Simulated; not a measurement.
Input file:

```yaml
crystal:
  periodic: [false, false, false]
  atoms:
    - { symbol: B, position_ang: [0.0, 0.0, 0.0] }
    - { symbol: F, position_ang: [0.0, 0.0, 1.67] }
    - { symbol: H, position_ang: [1.0305, 0.0, -0.595] }
    - { symbol: H, position_ang: [-1.0305, 0.0, -0.595] }
    - { symbol: P, position_ang: [0.0924, -2.0952, 0.6969] }
    - { symbol: H, position_ang: [-0.6759, -2.9172, -0.1694] }
    - { symbol: H, position_ang: [1.442, -2.5368, 0.6936] }
    - { symbol: H, position_ang: [0.047, -1.0662, 1.6663] }
basis:
  gaussian: { orbitals: def2-SVP }
hamiltonian:
  xc: hf
relax:
  f_tol: 0.15
  max_steps: 25
  restrain:
    - { distance: [0, 4], at: 1.91, k: 30.0 }
    - { distance: [7, 1], at: 0.92, k: 30.0 }
    - { distance: [0, 1], at: 2.52, k: 30.0 }
    - { distance: [7, 4], at: 2.62, k: 30.0 }
```

Command:

```bash
$ dft run input.yaml --threads 1 --pin off --max-ram 2048MiB --backend cpu --events-out ev --progress --plain --runs-dir out
```

Hardware: 1 thread of Arm Neoverse N1, with other jobs on the host.

Problem. Roughly how long does this run take, and how much memory?

Solution. 19 s, with a peak of 0.12 GiB, for 11 ionic steps.
